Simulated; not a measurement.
The input, for the program:

```yaml
crystal:
  periodic: [false, false, false]
  atoms:
    - {symbol: S, position_ang: [0.000000, 0.000000, 0.000000]}
    - {symbol: Be, position_ang: [0.000000, 0.000000, 2.262000]}
basis:
  gaussian: {orbitals: cc-pVDZ}
total_charge: 1
magnetization: {spin_polarized: false, initial_magnetization: 1}
hamiltonian: {xc: {name: PBE0}}
correlation: {method: ccsd, electrons: outside_noble_gas}
nroots: 3
```

```sh
$ dft run in.yaml --threads 1 --pin off --events-out ev --progress --plain --max-ram 2393MiB
```

(1) What does the program do with this input?

Answers

(1) Refused. The input was made wrong on purpose (unknown input key), so the run isn't a sound calculation of what was asked.
```
Error: YAML parse error: error: line 12 column 1: unknown field `nroots`, expected one of crystal, accuracy, basis, kpoints, hamiltonian, magnetization, projection, total_charge, correlation, batch, efield, external_charges, scf, relax, neb, saddle, md, ramp, phonons, dielectric, real_time, elastic, magnetic_configurations, gw, evaluate, workflow, output, checkpoint, execution
  --> <input>:12:1
   |
10 | hamiltonian: {xc: {name: PBE0}}
11 | correlation: {method: ccsd, electrons: outside_noble_gas}
12 | nroots: 3
   | ^ unknown field `nroots`, expected one of crystal, accuracy, basis, kpoints, hamiltonian, magnetization, projection, total_charge, correlation, batch, efield, external_charges, scf, relax, neb, saddle, md, ramp, phonons, dielectric, real_time, elastic, magnetic_configurations, gw, evaluate, workflow, output, checkpoint, execution
```

Timing: the CCSD/cc-pVDZ run behind this (2 atoms in its input) lasted 0.03 s of wall time on one thread of Arm Neoverse V2. The host was shared with other jobs. The program was a development build.
